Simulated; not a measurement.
The input, for the program:

```yaml
crystal:
  periodic: [false, false, false]
  atoms:
    - {symbol: P, position_ang: [0.061934, -0.082724, 1.555913]}
    - {symbol: C, position_ang: [-0.102940, 0.112643, -0.060318]}
    - {symbol: Si, position_ang: [-0.026319, -0.000553, -1.761905]}
    - {symbol: H, position_ang: [0.056789, 1.215217, 2.000078]}
basis:
  gaussian: {orbitals: cc-pVDZ}
correlation: {method: sc_nevpt2, electrons: outside_noble_gas, active_space: {window: {electrons: 2, orbitals: 2}, states: [{multiplicity: 2, weights: []}]}}
scf: {lower_state_search: off}
```

```sh
$ dft run in.yaml --threads 1 --pin off --events-out ev --progress --plain --max-ram 2393MiB
```

(1) One thing in this input was set wrong on purpose, beside settings that are merely unusual. What is the gravest fault, and what does the program do?

## Answers

(1) Impossible set of states or weights. How the run ends: refused.
```
Error: set 0 has no weights, but each of its states needs one positive weight
```

The run behind this (4 atoms in its input) lasted 0.03 s of wall time on one thread of Arm Neoverse V1. The host was shared, and the program was a development build.
